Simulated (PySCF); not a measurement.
## Functional benchmark on one molecule

Molecule: SMILES CC(C)S, C$_{3}$H$_{8}$S.

Bonds (- single, = double, # triple, : aromatic): C1-C2 1.520 Å, C2-C3 1.520 Å, C2-S4 1.832 Å. C1 carries H5, H6, H7; C2 carries H8; C3 carries H9, H10, H11; S4 carries H12.

Geometry PBE0-D3(BJ)/def2-SVP throughout; GIAO in PySCF, gas phase, one conformer, non-relativistic; equivalent atoms averaged; basis pcSseg-2.

Reference values (measured; solution, not stated per compound (mostly CDCl3 or CCl4); Pretsch, Buehlmann, Badertscher, Structure Determination of Organic Compounds, 4th ed. (2009)): δ(C2) = 29.9 ppm, δ(C1/C3) = 27.4 ppm, δ(H8) = 3.16 ppm, δ(H5/H6/H7/H9/H10/H11) = 1.34 ppm. Computed shifts are taken against TMS, calculated as an isolated molecule at each level.

Question: How do the functionals HF, LDA, PBE, BLYP, BP86, OPBE, KT2, KT3, B97-D, B3LYP, PBE0, mPW1PW91, WP04, B97-2, BHandHLYP, CAM-B3LYP, wB97X-D, LC-wPBE perform against the reference? Times are CPU seconds on shared hosts with different chips, so compare them loosely.

Answer: 
```
functional                    kind    C2  C1/C3    H8  H5/H6/H7/H9/H10/H11  mean abs. error C  mean abs. error H  core-s
        HF            Hartree–Fock  33.0   29.9  2.12                 1.29                2.8               0.55      11
       LDA                     LDA  42.6   33.8  2.86                 1.36                9.6               0.16      23
       PBE                     GGA  42.6   33.2  2.72                 1.37                9.3               0.23      29
      BLYP                     GGA  44.6   34.0  2.64                 1.40               10.7               0.29      30
      BP86                     GGA  42.6   33.3  2.71                 1.37                9.3               0.24      29
      OPBE                     GGA  40.4   31.1  2.75                 1.33                7.1               0.21      29
       KT2                     GGA  42.1   33.3  2.78                 1.39                9.1               0.22      29
       KT3                     GGA  42.3   32.3  2.70                 1.37                8.6               0.24      29
     B97-D                     GGA  43.3   32.9  2.68                 1.40                9.4               0.27      29
     B3LYP           global hybrid  41.8   33.0  2.53                 1.36                8.8               0.33      20
      PBE0           global hybrid  39.3   32.1  2.57                 1.33                7.1               0.30      20
  mPW1PW91           global hybrid  39.5   32.0  2.55                 1.32                7.1               0.32      21
      WP04           global hybrid  44.1   31.7  2.40                 1.30                9.3               0.40      54
     B97-2           global hybrid  40.0   31.9  2.56                 1.34                7.3               0.30      23
 BHandHLYP           global hybrid  38.3   31.8  2.37                 1.33                6.4               0.40      53
 CAM-B3LYP  range-separated hybrid  39.0   32.3  2.43                 1.33                7.0               0.37      78
   wB97X-D  range-separated hybrid  38.2   32.1  2.44                 1.31                6.5               0.38      56
   LC-wPBE  range-separated hybrid  34.4   30.5  2.35                 1.26                3.8               0.45     100
```

For ¹³C the closest is HF (2.8 ppm) and the furthest BLYP (10.7 ppm).

For ¹H the closest is LDA (0.16 ppm) and the furthest HF (0.55 ppm). One molecule is a small sample, and vibrational and solvent effects are absent from the calculation.

Hardware for the timed runs behind this: one thread of Arm Neoverse V1 or Arm Neoverse V2 (where recorded). Some machines were shared with other jobs.
